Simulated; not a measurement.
`CCCCl` + CH₃NH₂ → `CCCNC` + HCl at 600 K and 1 bar (substitution at a C–Cl bond).

Computed with an electronic-structure code on PBE0-D4/def2-TZVP structures; ΔE is electronic, products minus reactants. CCSD(T)/CBS adds triple-zeta CCSD(T) − MP2 to the extrapolated MP2 energy (def2 sets, frozen cores). This one scheme is used for every species. One conformer a species, not always the lowest.

| species | CCSD(T)/CBS energy (Eh) | H − E (kJ/mol) | S (J/(mol·K)) |
| --- | --- | --- | --- |
| `CCCCl` | -578.15785 | 299.8 | 379.9 |
| CH₃NH₂ | -95.75281 | 199.3 | 283.8 |
| `CCCNC` | -213.52694 | 459.5 | 437.9 |
| HCl | -460.38127 | 35.4 | 207.2 |

H − E and S are ideal-gas, rigid-rotor, harmonic terms from PBE0-D4/def2-TZVP, for one conformer and one mirror image of each species. 1 Eh = 2625.50 kJ/mol, R = 8.31446 J/(mol·K).

**Question.** By hand: ΔE, ΔH, ΔS and ΔG.

**Answer.** ΔE = (-213.52694) + (-460.38127) − (-578.15785) − (-95.75281) = 0.00245 Eh = 6.4 kJ/mol. Δ(H − E) = 459.5 + 35.4 − 299.8 − 199.3 = -4.2, so ΔH = 2.2 kJ/mol. ΔS = 437.9 + 207.2 − 379.9 − 283.8 = -18.6 J/(mol·K). ΔG = 2.2 − 600 × (-18.6)/1000 = 13.4 kJ/mol.

**Question.** By hand: the equilibrium constant, and the temperature at which ΔG would vanish if ΔH and ΔS stayed fixed.

**Answer.** log₁₀ K = −ΔG/(RT ln 10) = -1.2. ΔH and −TΔS have one sign here, so there is no such temperature.

TΔS isn't small against ΔH here. A doubt of 5 kJ/mol in ΔE shifts log₁₀ K by 0.4 here. Other conformers and mirror images would add mixing entropy, several J/(mol·K) or more a flexible species. These are equilibria of isolated gas molecules and say nothing of rates. Largest T1 diagnostic: 0.009 (customary marks: 0.02 for closed shells, 0.045 for open ones).

Wall-clock times of runs on species here (2 to 16 atoms): PBE0-D4/def2-TZVP relaxation (4 runs), 0.65 to 25 s each; PBE0-D4/def2-TZVP vibrational analysis (4 runs), 1.5 s to 3.3 min each. They ran on 2 to 4 threads of Arm Neoverse V1 or Intel Xeon Platinum 8581C (where recorded). Some hosts were shared, so the times are rough. The program was a development build.
